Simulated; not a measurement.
HgI (I4/mmm, No. 139)

These are r²SCAN+rVV10 (PAW) values and carry that method's errors.

Settings: plane-wave cutoff 560 eV, 10×10×10 k mesh, Fermi–Dirac smearing 0.01 eV, scalar-relativistic PAW data made under PBE.

Cell: relaxed at this level.

band gap: 1.71 eV (on the SCF k mesh)
direct gap at Γ: 4.27 eV
equilibrium lattice constant a: 4.893 Å
lattice parameter c: 11.749 Å

Spin–orbit coupling is not included; with these elements it can move the gap by several tenths of an eV or more.

Computed values are for the static lattice.

Cost on a shared machine: roughly 7 core-minutes.
